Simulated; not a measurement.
input.yaml

```yaml
crystal:
  periodic: [false, false, false]
  atoms:
    - { symbol: Si, position_ang: [0.0, 0.0, 0.0] }
    - { symbol: H, position_ang: [0.0, 0.0, 1.81] }
    - { symbol: H, position_ang: [1.3768, 0.0, -0.4862] }
    - { symbol: H, position_ang: [-0.6877, 1.1914, -0.4862] }
    - { symbol: H, position_ang: [-0.6877, -1.1914, -0.4862] }
    - { symbol: O, position_ang: [-1.879, 0.0, 0.6243] }
    - { symbol: C, position_ang: [-2.927, -0.7693, 0.0532] }
    - { symbol: H, position_ang: [-2.5462, -1.7789, -0.2069] }
    - { symbol: H, position_ang: [-3.7573, -0.8645, 0.7838] }
    - { symbol: H, position_ang: [-3.298, -0.2667, -0.8643] }
    - { symbol: H, position_ang: [-0.9605, 0.0, 1.7351] }
basis:
  gaussian: { orbitals: "6-31G*" }
hamiltonian:
  xc: pbe0
  dispersion: d4
relax:
  f_tol: 0.15
  max_steps: 25
  restrain:
    - { distance: [0, 5], at: 1.68, k: 30.0 }
    - { distance: [10, 1], at: 0.66, k: 30.0 }
    - { distance: [0, 1], at: 2.66, k: 30.0 }
    - { distance: [10, 5], at: 2.21, k: 30.0 }
```

Run as:

```bash
$ dft run input.yaml --threads 1 --pin off --max-ram 2048MiB --backend cpu --events-out ev --progress --plain --runs-dir out
```

Hardware: 1 thread of Arm Neoverse N1 (shared host).

Question: Roughly how long does this run take, and how much memory?

Answer: 85 s, with a peak of 0.14 GiB, for 19 ionic steps.
